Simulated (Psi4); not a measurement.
**CH3ClSi (SMILES C[Si]Cl): HF/cc-pVTZ (sweep point 2)**

Aim: the vertical ionisation energy of CH3ClSi at HF/cc-pVTZ (sweep point 2), from 2 runs. 

Program for the calculation: Psi4 1.11.

## (1) Starting point

CH3ClSi has 6 atoms, charge 0, and is taken as a singlet. SMILES: `C[Si]Cl`. The coordinates come from a PBE0-D4/def2-TZVP relaxation.

Bond lengths: C1–Si2 1.887 Å, Si2–Cl3 2.093 Å, C1–H4 1.096 Å, C1–H5 1.093 Å, C1–H6 1.096 Å. Angles: C1–Si2–Cl3 98.3°, Si2–C1–H4 110.2°, Si2–C1–H5 111.6°, Si2–C1–H6 110.2°, H4–C1–H5 109.0°, H4–C1–H6 106.7°, H5–C1–H6 109.0°.

## (2) A single-point energy at HF/cc-pVTZ (sweep point 2)

Input file calc.inp:

```
memory 1600 MB

molecule molecule1 {
  0 1
  C     -0.79538573     0.71091497    -0.33467050
  Si     0.43123550    -1.21339314     2.40581033
  Cl     3.51054422    -2.89865090     0.58298051
  H      0.66858510     2.01407010    -1.00420046
  H     -2.47308458     1.79505085     0.18916159
  H     -1.26252602    -0.52912331    -1.92638681
  units au
  symmetry c1
}

set globals {
  basis    cc-pVTZ
  puream   true
  scf_type pk
}

e_tot, wfn = energy('hf', return_wfn=True)
print_variables()
```

On the command line:

```sh
psi4 calc.inp calc.out -n 1
```

calc.out:

```text
Psi4 1.11 release

   => Loading Basis Set <=

    Name: CC-PVTZ
    Role: ORBITAL
    Keyword: BASIS

         ---------------------------------------------------------
                                   SCF
                              RHF Reference
                        1 Threads,   1525 MiB Core
         ---------------------------------------------------------

  ==> Geometry <==

    Molecular point group: c1
    Full point group: C1

    Geometry (in Bohr), charge = 0, multiplicity = 1:

       Center              X                  Y                   Z               Mass
    ------------   -----------------  -----------------  -----------------  -----------------
         C           -2.362525172440     2.294524621705    -1.372443859739    12.000000000000
         SI          -1.135903942440     0.370216511705     1.368036970261    27.976926534650
         CL           1.943404777560    -1.315041248295    -0.454792849739    34.968852682000
         H           -0.898554342440     3.597679751705    -2.041973819739     1.007825032230
         H           -4.040224022440     3.378660501705    -0.848611769739     1.007825032230
         H           -2.829665462440     1.054486341705    -2.964160169739     1.007825032230

  Running in c1 symmetry.

  Rotational constants: A =      0.55321  B =      0.14814  C =      0.11943 [cm^-1]
  Rotational constants: A =  16584.70227  B =   4441.20156  C =   3580.48755 [MHz]
  Nuclear repulsion =  128.153233365116392

  Charge       = 0
  Multiplicity = 1
  Electrons    = 40
  Nalpha       = 20
  Nbeta        = 20

  ==> Algorithm <==

  SCF Algorithm Type is PK.
  DIIS enabled.
  MOM disabled.
  Fractional occupation disabled.
  Guess Type is SAD.
  Energy threshold   = 1.00e-06
  Density threshold  = 1.00e-06
  Integral threshold = 1.00e-12

  ==> Primary Basis <==

  Basis Set: CC-PVTZ
    Blend: CC-PVTZ
    Number of shells: 52
    Number of basis functions: 140
    Number of Cartesian functions: 158
    Spherical Harmonics?: true
    Max angular momentum: 3

  ==> Integral Setup <==

  Using in-core PK algorithm.
   Calculation information:
      Number of atoms:                   6
      Number of AO shells:              52
      Number of primitives:            170
      Number of atomic orbitals:       158
      Number of basis functions:       140

      Integral cutoff                 1.00e-12
      Number of threads:                 1

  Performing in-core PK
  Using 97426770 doubles for integral storage.
  We computed 926068 shell quartets total.
  Whereas there are 950131 unique shell quartets.

  ==> DiskJK: Disk-Based J/K Matrices <==

    J tasked:                  Yes
    K tasked:                  Yes
    wK tasked:                  No
    Memory [MiB]:             1144
    Schwarz Cutoff:          1E-12

  Minimum eigenvalue in the overlap matrix is 1.7720916430E-03.
  Reciprocal condition number of the overlap matrix is 2.6267921620E-04.
    Using symmetric orthogonalization.

  ==> Pre-Iterations <==

  SCF Guess: Superposition of Atomic Densities via on-the-fly atomic UHF (no occupation information).

   -------------------------
    Irrep   Nso     Nmo
   -------------------------
     A        140     140
   -------------------------
    Total     140     140
   -------------------------

  ==> Iterations <==

                        Total Energy        Delta E     RMS |[F,P]|

   @RHF iter SAD:  -787.44522460562132   -7.87445e+02   0.00000e+00
   @RHF iter   1:  -788.02417892544406   -5.78954e-01   2.73554e-03 DIIS/ADIIS
   @RHF iter   2:  -788.09111928503705   -6.69404e-02   1.18211e-03 DIIS/ADIIS
   @RHF iter   3:  -788.10531728037029   -1.41980e-02   2.06368e-04 DIIS/ADIIS
   @RHF iter   4:  -788.10640158847184   -1.08431e-03   5.58340e-05 DIIS
   @RHF iter   5:  -788.10646987940970   -6.82909e-05   1.39266e-05 DIIS
   @RHF iter   6:  -788.10647541437595   -5.53497e-06   4.09971e-06 DIIS
   @RHF iter   7:  -788.10647586147059   -4.47095e-07   1.17880e-06 DIIS
   @RHF iter   8:  -788.10647591221777   -5.07472e-08   3.12222e-07 DIIS
  Energy and wave function converged.

  ==> Post-Iterations <==

    Orbital Energies [Eh]
    ---------------------

    Doubly Occupied:

       1A   -104.820879     2A    -68.828265     3A    -11.217120
       4A    -10.547724     5A     -8.013965     6A     -8.013205
       7A     -8.012858     8A     -6.170877     9A     -4.272926
      10A     -4.272554    11A     -4.271073    12A     -1.088674
      13A     -0.956596    14A     -0.638632    15A     -0.575671
      16A     -0.568089    17A     -0.498467    18A     -0.468584
      19A     -0.459307    20A     -0.334801

    Virtual:

      21A      0.026472    22A      0.123631    23A      0.145873
      24A      0.198576    25A      0.206784    26A      0.214701
      27A      0.304892    28A      0.336498    29A      0.347665
      30A      0.349784    31A      0.354101    32A      0.379176
      33A      0.406371    34A      0.409946    35A      0.434914
      36A      0.453019    37A      0.471855    38A      0.531428
      39A      0.544431    40A      0.609709    41A      0.625042
      42A      0.629877    43A      0.641438    44A      0.670374
      45A      0.682789    46A      0.748452    47A      0.790053
      48A      0.799772    49A      0.827374    50A      0.876058
      51A      0.885976    52A      0.961009    53A      1.060467
      54A      1.084949    55A      1.098608    56A      1.129595
      57A      1.142520    58A      1.174877    59A      1.199950
      60A      1.203633    61A      1.227130    62A      1.292458
      63A      1.323105    64A      1.366225    65A      1.413442
      66A      1.423007    67A      1.443893    68A      1.458197
      69A      1.487606    70A      1.516643    71A      1.531803
      72A      1.560621    73A      1.566647    74A      1.655622
      75A      1.703197    76A      1.737653    77A      1.814940
      78A      2.274502    79A      2.280979    80A      2.319832
      81A      2.329639    82A      2.357805    83A      2.387106
      84A      2.416780    85A      2.419731    86A      2.423875
      87A      2.458570    88A      2.469739    89A      2.514811
      90A      2.572009    91A      2.578142    92A      2.608554
      93A      2.630977    94A      2.661132    95A      2.752922
      96A      2.804414    97A      2.846873    98A      2.914682
      99A      3.042600   100A      3.079379   101A      3.104575
     102A      3.112470   103A      3.240145   104A      3.292899
     105A      3.337026   106A      3.361257   107A      3.405446
     108A      3.426046   109A      3.608996   110A      3.640100
     111A      3.706545   112A      3.723391   113A      3.765750
     114A      3.779481   115A      3.831074   116A      3.849346
     117A      4.053561   118A      4.065554   119A      4.157498
     120A      4.222387   121A      4.266670   122A      4.291516
     123A      4.373100   124A      4.394273   125A      4.406834
     126A      4.548761   127A      4.893261   128A      5.001719
     129A      5.033975   130A      5.245718   131A      5.365120
     132A      5.367331   133A      5.406319   134A      5.453245
     135A      5.527601   136A      5.566916   137A      5.620909
     138A      6.211913   139A      6.215379   140A     13.059780

    Final Occupation by Irrep:
              A
    DOCC [    20 ]
    NA   [    20 ]
    NB   [    20 ]

  @RHF Final Energy:  -788.10647591221777

   => Energetics <=

    Nuclear Repulsion Energy =            128.1532333651163924
    One-Electron Energy =               -1344.4588994601472223
    Two-Electron Energy =                 428.1991901828130267
    Total Energy =                       -788.1064759122177747

Computation Completed

Properties will be evaluated at   0.000000,   0.000000,   0.000000 [a0]

Properties computed using the SCF density matrix

 Multipole Moments:

 ------------------------------------------------------------------------------------
     Multipole            Electronic (a.u.)      Nuclear  (a.u.)        Total (a.u.)
 ------------------------------------------------------------------------------------

 L = 1.  Multiply by 2.5417464519 to convert [e a0] to [Debye]
 Dipole X            :          4.2410825           -4.8083688           -0.5672864
 Dipole Y            :         -4.1311275            4.6253043            0.4941768
 Dipole Z            :          2.4959098           -2.6683698           -0.1724600
 Magnitude           :                                                    0.7718594

 ------------------------------------------------------------------------------------

	total time  =         20 seconds =       0.33 minutes

  Variable Map:
  ----------------------------------------------------------------------------
  "CURRENT ENERGY"           =>    -788.106475912218
  "CURRENT REFERENCE ENERGY" =>    -788.106475912218
  "DD SOLVATION ENERGY"      =>       0.000000000000
  "HF KINETIC ENERGY"        =>     788.075883108263
  "HF POTENTIAL ENERGY"      =>   -1576.182359020481
  "HF TOTAL ENERGY"          =>    -788.106475912218
  "HF VIRIAL RATIO"          =>       2.000038819617
  "NUCLEAR REPULSION ENERGY" =>     128.153233365116
  "ONE-ELECTRON ENERGY"      =>   -1344.458899460147
  "PCM POLARIZATION ENERGY"  =>       0.000000000000
  "PE ENERGY"                =>       0.000000000000
  "SCF ITERATION ENERGY"     =>    -788.106475912218
  "SCF ITERATIONS"           =>       8.000000000000
  "SCF TOTAL ENERGY"         =>    -788.106475912218
  "TWO-ELECTRON ENERGY"      =>     428.199190182813

  Array Variable Map:
  ----------------------------------------------------------------------------
  "CURRENT DIPOLE"           =>      -0.567286366429 ... -0.172460010331 1 by 3
  "SCF DIPOLE"               =>      -0.567286366429 ... -0.172460010331 1 by 3
  "SCF TOTAL ENERGIES"       =>    -787.445224605621 ... -788.106475912218 1 by 9

    Psi4 run time: 0:00:19.93
```

It took 21 s on 1 thread of Intel Xeon Platinum 8275CL at 3.00GHz (Skylake/Cascade Lake), shared host; peak memory 1.1 GiB.

[end of part 1 of 2]
